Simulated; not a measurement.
# H₄NSi, SMILES N[SiH2]: a relaxed scan of one distance

With the DFT code, driven from Python.

Run as a notebook:

```python
import dft as az
from ase import Atoms
import numpy as np
```

```python
atoms = Atoms(["N", "Si", "H", "H", "H", "H"], positions=[
    (-0.1416, -0.9006, -0.063),
    (0.2744, 0.754, 0.1667),
    (0.5548, -1.4072, -0.4385),
    (-0.4118, -1.2704, 0.7958),
    (0.682, 1.2738, -1.1713),
    (-0.9156, 1.4865, 0.6642),
])
h4nsi = az.Crystal.molecule_from_ase(atoms)
```

```python
base = (
    h4nsi.calculation()
    .basis(gaussian="def2-SVP")
    .functional("hf")
    .spin("collinear", total=1)
)
symbols = [site.symbol for site in h4nsi.cartesian_sites]
pairs = [(0, 1), (0, 2), (0, 3), (1, 4), (1, 5)]
print("held (A)   E (eV)        ", "  ".join(f"{symbols[i]}{i}-{symbols[j]}{j}" for i, j in pairs))
for length in [0.9, 0.97, 1.05, 1.17, 1.31]:
    r = base.relax(constraints=[az.DistanceConstraint((0, 3), at=length)], force_tolerance=0.02, max_steps=60).run(threads=1, backend="cpu").report
    xyz = np.array(r["positions_ang"])
    print(f"{length:6.2f} {r['free_energy_ev']:14.5f}  ", "  ".join(f"{np.linalg.norm(xyz[i] - xyz[j]):.3f}" for i, j in pairs))
```

    held (A)   E (eV)         N0-Si1  N0-H2  N0-H3  Si1-H4  Si1-H5
    DeckWarning: relax.constraints: the input's atoms, or those drawn, lie off the distances that are held; a relaxation that starts there is brought onto them ahead of its first SCF, by positions alone, an atom by 3.66e-2 Å at the most. With the symmetry [...]
      0.90    -9402.64598   1.725  1.001  0.900  1.486  1.486
      0.97    -9402.94484   1.727  1.001  0.970  1.486  1.486
      1.05    -9402.91844   1.729  1.002  1.050  1.486  1.485
      1.17    -9402.46199   1.734  1.003  1.170  1.486  1.485
      1.31    -9401.64570   1.741  1.005  1.310  1.486  1.484

Total energies depend on the basis set; only differences at equal settings carry meaning. Warnings are shown shortened and without file and line. The energies are electronic: no zero-point or thermal terms, and the basis set is short of its limit. The run takes the species as open-shell (spin multiplicity 2), which needn't be its ground state. Run time: 16 s on 1 thread of INTEL(R) XEON(R) PLATINUM 8581C CPU @ 2.30GHz (Emerald Rapids), on a shared host, peak memory 0.18 GiB.
